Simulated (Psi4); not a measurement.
# UBP86-D3M(0)/d-aug-cc-pVDZ run of BH3N (SMILES B[NH])

Wanted: a single-point energy of BH3N. 

The results are computed with Psi4 1.11.

## Step 1: Starting point

BH3N has 5 atoms, charge 0, and is taken as a doublet. As SMILES, `B[NH]`. The shape is that of a PBE0-D4/def2-TZVP optimisation.

Bond lengths: B1–N2 1.329 Å, B1–H3 1.210 Å, B1–H4 1.204 Å, N2–H5 0.999 Å. Angles: B1–N2–H5 163.9°, N2–B1–H3 118.8°, N2–B1–H4 121.2°, H3–B1–H4 119.9°.

## Step 2: A single-point energy at UBP86-D3M(0)/d-aug-cc-pVDZ

Contents of bh3n.dat:

```
memory 1.6 GB

molecule {
  0 2
  B     -0.310800    -0.370100    -0.091600
  N      0.531200     0.655200    -0.019800
  H     -0.414800    -1.107400     0.862500
  H     -0.964100    -0.573100    -1.081900
  H      1.208400     1.321700     0.289300
  symmetry c1
}

set {
  reference uks
  scf_type  pk
}

energy('bp86-d3m/d-aug-cc-pVDZ')
```

Launch:

```
$ psi4 bh3n.dat bh3n.out -n 1
```

bh3n.out:

```text
Psi4 1.11 release

   => Loading Basis Set <=

    Name: D-AUG-CC-PVDZ
    Role: ORBITAL
    Keyword: BASIS

   => BP86-D3M: Empirical Dispersion <=

        s6 =       1.000000
        s8 =       1.945174
       sr6 =       1.233460
      beta =       0.000000

         ---------------------------------------------------------
                                   SCF
                              UKS Reference
                        1 Threads,   1525 MiB Core
         ---------------------------------------------------------

  ==> Geometry <==

    Molecular point group: c1
    Full point group: C1

    Geometry (in Angstrom), charge = 0, multiplicity = 2:

[... 137 lines left out ...]
   @UKS iter   1:   -81.04093241415758   -2.86322e-01   7.58539e-03 DIIS/ADIIS
[... 3 lines left out ...]
   @UKS iter   5:   -81.35696721639953   -1.98771e-02   3.79720e-04 DIIS/ADIIS
[... 3 lines left out ...]
   @UKS iter   9:   -81.35810993801299   -1.13071e-07   2.08061e-06 DIIS
[... 11 lines left out ...]
   @S^2 Expected:                7.500000000E-01
[... 35 lines left out ...]
    Final Occupation by Irrep:
[... 12 lines left out ...]
    Two-Electron Energy =                  65.9468970481933638
[... 3 lines left out ...]
    Total Energy =                        -81.3581100275483067
[... 10 lines left out ...]
Computation Completed

Properties will be evaluated at   0.000000,   0.000000,   0.000000 [a0]

Properties computed using the SCF density matrix

 Multipole Moments:

 ------------------------------------------------------------------------------------
     Multipole            Electronic (a.u.)      Nuclear  (a.u.)        Total (a.u.)
 ------------------------------------------------------------------------------------

 L = 1.  Multiply by 2.5417464519 to convert [e a0] to [Debye]
 Dipole X            :          0.4324722           -0.1195010            0.3129712
 Dipole Y            :          0.5944186           -0.2989976            0.2954210
 Dipole Z            :         -0.0702609            0.2333867            0.1631258
 Magnitude           :                                                    0.4602549

 ------------------------------------------------------------------------------------

	total time  =         11 seconds =       0.18 minutes

    Psi4 run time: 0:00:11.76
```

It took 13 s on 1 thread of AMD EPYC 7B13 (Zen 3), shared host; peak memory 0.62 GiB.

## Step 3: Results

At UBP86-D3M(0)/d-aug-cc-pVDZ:

| quantity | value |
| --- | --- |
| total energy | -81.35811 Eh |
| dipole moment | 1.17 D |
| HOMO energy (highest over α and β) | -6.39 eV |
| LUMO energy (lowest over α and β) | -4.62 eV |
| dispersion energy | -1.85 kJ/mol |
| ⟨S²⟩ | 0.755 |
